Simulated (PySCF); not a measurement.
Two species compared at the same levels of theory.

First species: C₃H₆N₂.
InChI=1S/C3H6N2/c1-5(2)3-4/h1-2H3

Second species: C5H8N (charge +1).
Atom-mapped SMILES: `[CH3:1][N:2]([CH3:3])[c+:4]1[cH:5][cH:6]1` (hydrogens: H7, H8, H9 on C1; H10, H11, H12 on C3; H13 on C5; H14 on C6)

Structure used (GFN2-xTB), in Å, numbered top down from 1:
```
atom  x, y, z in Å
C1    -1.1244    1.0782   -0.6032
N2    -0.3589   -0.0168   -0.0414
C3    -1.1198   -1.1850    0.3547
C4     0.9050    0.0436    0.0966
C5     2.1467    0.7196   -0.0306
C6     2.1471   -0.5153    0.4964
H7    -1.6535    0.7373   -1.4935
H8    -0.4728    1.9064   -0.8698
H9    -1.8609    1.4214    0.1240
H10   -0.4649   -1.9504    0.7635
H11   -1.8573   -0.9048    1.1074
H12   -1.6475   -1.5895   -0.5095
H13    2.6798    1.5909   -0.3338
H14    2.6808   -1.3361    0.9170
```

Levels: PBE0/def2-SVPD for HOMO energy, LUMO energy, HOMO–LUMO gap, static isotropic polarisability and electronic spatial extent ⟨r²⟩ about the centre of nuclear charge; TDDFT PBE0/def2-SVPD for lowest singlet excitation; TDA PBE0/def2-SVPD for lowest triplet excitation (Tamm–Dancoff); GFN2-xTB for rotational constant A and rotational constant C. Geometries: GFN2-xTB. All species are isolated and taken at one optimised geometry, non-relativistic unless stated. Electronic properties by PySCF.

Dipoles, sizes and rotational constants follow the conformer. The torsions of the flexible species, by atom-mapped SMILES:
- `[CH3:1][N:2]([CH3:3])[c+:4]1[cH:5][cH:6]1`: C1–N2–C4–C5 0°

| property | column X | column Y |
| --- | --- | --- |
| HOMO energy | -7.04 eV | -13.03 eV |
| LUMO energy | 0.30 eV | -6.19 eV |
| HOMO–LUMO gap | 7.34 eV | 6.84 eV |
| lowest singlet excitation | 6.09 eV | 5.85 eV |
| lowest triplet excitation (Tamm–Dancoff) | 5.70 eV | 4.51 eV |
| static isotropic polarisability | 49.8 au | 58.5 au |
| electronic spatial extent ⟨r²⟩ about the centre of nuclear charge | 429 bohr² | 585 bohr² |
| rotational constant A | 9.135 GHz | 7.160 GHz |
| rotational constant C | 3.038 GHz | 2.104 GHz |

Q: Which column belongs to which species?

A: Column X is the first species and column Y the second. The first has 11 atoms and 38 electrons, the second 14 and 44; their charges are 0 and +1, their HOMO energies -7.04 eV and -13.03 eV.

Q: How does each property change from the first species to the second?

A: HOMO energy -5.99 eV; LUMO energy -6.49 eV; HOMO–LUMO gap -0.50 eV; lowest singlet excitation -0.24 eV; lowest triplet excitation (Tamm–Dancoff) -1.19 eV; static isotropic polarisability +8.7 au; electronic spatial extent ⟨r²⟩ about the centre of nuclear charge +156 bohr²; rotational constant A -1.975 GHz; rotational constant C -0.934 GHz.

On the first: The principal polarisabilities are 39.1, 46.7 and 63.7 au; their mean is the isotropic value. No computed singlet falls in the visible range (750 to 380 nm, 1.65 to 3.26 eV); S1 lies 2.83 eV above its blue end.

On the second: The vertical singlet–triplet gap S1 − T1 is 1.34 eV (TDDFT singlet less Tamm–Dancoff triplet; S1: HOMO→LUMO, weight 0.98; T1: HOMO→LUMO, weight 0.89). The principal polarisabilities are 40.3, 57.8 and 77.6 au; their mean is the isotropic value.

Timing: of two timed runs behind this (TDDFT PBE0/def2-SVPD; inputs of 11 to 14 atoms), the shorter needed 14 s of wall time and the longer 59 s, on one thread of Intel Xeon at 2.5 GHz (where recorded). Some hosts were shared, so the times are rough.
